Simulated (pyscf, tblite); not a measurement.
Routes from `[OH2]` + `[BH]=[O]`

Candidate steps break at most two bonds and form at most two. Each was searched with GFN2-xTB (tblite) first. PySCF, gas phase, ωB97X-D3(BJ)/def2-SVP geometries. Energies: ωB97M-D3(BJ)/def2-TZVP, kcal/mol, from the separated reactants, singlet surface; ΔG‡ with ideal gas, 1 atm, RRHO with modes under 100 cm⁻¹ raised to 100, one conformer, R ln 2 for chiral ones without a mode under 150 cm⁻¹.

```csv
products,type,ΔE‡,ΔE,ΔG‡ 298 K,ΔG‡ 900 K,ν‡ (cm⁻¹)
HO–BH–OH,addition across a multiple bond or ene-type step,8.9,-45.1,17.2,36.7,1364i
O=B–OH + H₂,four-centre exchange,35.6,-15.7,42.7,61.7,1658i
```

Row 1: On the reactant side the descent ends in a complex, 4.7 kcal/mol under the separated species and 13.4 kcal/mol under the saddle at ωB97X-D3(BJ)/def2-TZVP. Row 2: On the reactant side the descent ends in a complex, 4.7 kcal/mol under the separated species and 40.9 kcal/mol under the saddle at ωB97X-D3(BJ)/def2-TZVP. 

Candidates for which no direct saddle was found, with how the search ended (this doesn't prove that none exists):
- B–OH + H₂O: search ended on a saddle between other species

Plain bond fissions and candidates not yet searched are not listed, and one of them may be faster. Each barrier is that of the saddle found; lower ones may exist.
